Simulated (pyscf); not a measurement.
Routes from HO–PH–OH

Candidate steps break at most two bonds and form at most two. Each was searched with GFN2-xTB (tblite) first. PySCF, gas phase, ωB97X-D3(BJ)/def2-SVP geometries. Energies: ωB97M-D3(BJ)/def2-TZVP, kJ/mol, from the reactant's lowest minimum found, singlet surface; ΔG‡ with ideal gas, 1 atm, RRHO with modes under 100 cm⁻¹ raised to 100, one conformer, R ln 2 for chiral ones without a mode under 150 cm⁻¹.

| products | type | ΔE‡ | ΔE | ΔG‡ 298 K | ΔG‡ 900 K | ν‡ (cm⁻¹) |
|---|---|---|---|---|---|---|
| O=PH + H₂O | elimination | 177.6 | +165.9 | 163.6 | 167.6 | 1326i |
| O=P–OH + H₂ | elimination | 236.6 | +35.4 | 216.7 | 218.0 | 2120i |

Row 1: On the product side the descent ends in a bound adduct, 41.9 kJ/mol under the separated species and 49.7 kJ/mol under the saddle at ωB97X-D3(BJ)/def2-TZVP. Row 2: On the reactant side the descent ends in a point that may be a rotor saddle (no frequency run), 4.7 kJ/mol over the lowest minimum found and 241.3 kJ/mol under the saddle at ωB97X-D3(BJ)/def2-TZVP. 

Plain bond fissions and candidates not yet searched are not listed, and one of them may be faster. Each barrier is that of the saddle found; lower ones may exist.
